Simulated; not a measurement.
The input, for the program:

```yaml
crystal:
  periodic: [false, false, false]
  atoms:
    - {symbol: B, position_ang: [0.000000, 0.000000, -0.167695]}
    - {symbol: H, position_ang: [0.000000, 0.726514, 0.899334]}
    - {symbol: H, position_ang: [0.000000, -0.726514, 0.899334]}
basis:
  gaussian: {orbitals: def2-SVP}
total_charge: 1
magnetization: {spin_polarized: false, initial_magnetization: 2}
correlation: {method: sc_nevpt2, electrons: outside_noble_gas, active_space: {window: {electrons: 4, orbitals: 4}, states: [{multiplicity: 4, weights: [-1, 1]}]}}
scf: {lower_state_search: off}
```

```sh
$ dft run in.yaml --threads 1 --pin off --events-out ev --progress --plain --max-ram 2393MiB
```

Question: One thing in this input was set wrong on purpose, beside settings that are merely unusual. What is the gravest fault, and what does the program do?

Answer: Impossible set of states or weights. How the run ends: refused.
```
Error: set 0 asks for 2 states and needs as many positive weights; it has [-1.0, 1.0]
```

Timing: the run behind this (3 atoms in its input) lasted 0.03 s of wall time on one thread of Arm Neoverse V1. The host was shared, and the program was a development build.
